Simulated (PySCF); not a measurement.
Molecule: `O=CCl`, CHClO.

Structure with atom numbers: `[O:1]=[CH:2][Cl:3]` (H(Xn): hydrogen on atom n).

Spin–spin couplings on one PBE0-D3(BJ)/def2-SVP geometry, PySCF, gas phase, non-relativistic, equivalent pairs averaged; isotopes ¹³C, ¹H, ¹⁷O; basis pcJ-1.

Q: How do the couplings (Hz) change with the functional? Times are CPU seconds on 1 thread of an Arm Neoverse V2, shared host; the GGAs took longer than the global hybrids here, which isn't the general rule, and the cause wasn't traced.

A: 
```tsv
functional	functions	¹J(C2,H(C2))	¹J(O1,C2)	²J(O1,H(C2))	core-s
HF	95	321.5	-39.3	9.4	0.96
LDA	95	219.5	33.8	-5.8	1.8
PBE	95	249.5	31.6	-6.1	2.4
KT2	95	274.4	38.6	-5.6	2.6
PBE0	95	255.7	25.4	-6.0	2
B97-2	95	245.8	24.7	-5.4	2
BHandHLYP	95	283.8	14.5	-5.7	2.2
CAM-B3LYP	95	266.6	24.6	-6.9	2.6
```
